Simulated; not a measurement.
A run for the program: R-wB97X-V/def2-TZVPPD on SiH4 (SMILES [SiH4]) with ghost functions. Files ending in .json are basis or fitting sets from the Basis Set Exchange.

Input:
```yaml
crystal:
  periodic: [false, false, false]
  atoms:
    - {symbol: Si, position_ang: [0.18319018, 0.13841816, 0.10814634]}
    - {symbol: H, position_ang: [-0.21476420, 0.16738880, -1.31923529]}
    - {symbol: H, position_ang: [-0.23661418, -1.15587201, 0.69274846]}
    - {symbol: H, position_ang: [-0.51448566, 1.23481046, 0.81859879]}
    - {symbol: H, position_ang: [1.64530193, 0.30294759, 0.22479007]}
basis:
  gaussian:
    orbitals: def2-TZVPPD.json
    ghost_atoms:
      - {symbol: C, position_ang: [-1.41350472, -0.09924925, 3.81062733]}
      - {symbol: C, position_ang: [0.03146853, -0.01888853, 3.67730462]}
      - {symbol: N, position_ang: [1.17310230, 0.04481519, 3.55924557]}
      - {symbol: H, position_ang: [-1.85139150, 0.89642844, 3.73988533]}
      - {symbol: H, position_ang: [-1.82423017, -0.72031175, 3.01437857]}
      - {symbol: H, position_ang: [-1.68006639, -0.53553387, 4.77329834]}
hamiltonian:
  xc: {name: wB97X-V}
scf: {lower_state_search: off}
```

The log:

```
WARN dft: RAYON_NUM_THREADS=2 ignored (pool sized by the plan → 2); use --threads N
Functional definition: wB97X-V
these checks for a lower state are left out or cut short: stability, starts, cluster_reference, orbital_swaps, neighbouring_geometries, increment
integrals: 0.26 GiB planned
1196 factors; their error is unknown
integrals: 0.30 GiB planned
379 factors; integrals over basis functions are off by at most 3.4e-5 eV
mean field: 2.02 GiB planned
mean field evaluation 1: about -7941.1979 eV, gradient 5.9e0 eV
mean field evaluation 2: about -7941.3601 eV, gradient 1.4e0 eV
mean field evaluation 4: about -7941.3785 eV, gradient 2.6e-1 eV
mean field evaluation 8: about -7941.3833 eV, gradient 4.0e-3 eV
mean field -7941.38325857 eV, -291.8404518894 hartree, gradient 4.4e-6 eV, S^2 0.000000; 0 other end points of the search recorded, 0 dependent functions left out
reference -7941.38325668 eV, -291.8404518199 hartree; 9, 9 occupied and 269, 269 virtual orbitals, 1196 factors
Total energy: -7941.38325668 eV, -291.8404518199 hartree
Checks for a lower state left out: stability, starts, cluster_reference, orbital_swaps, neighbouring_geometries, increment
```

The run converged.

Cost: around 12 core-seconds (rough).
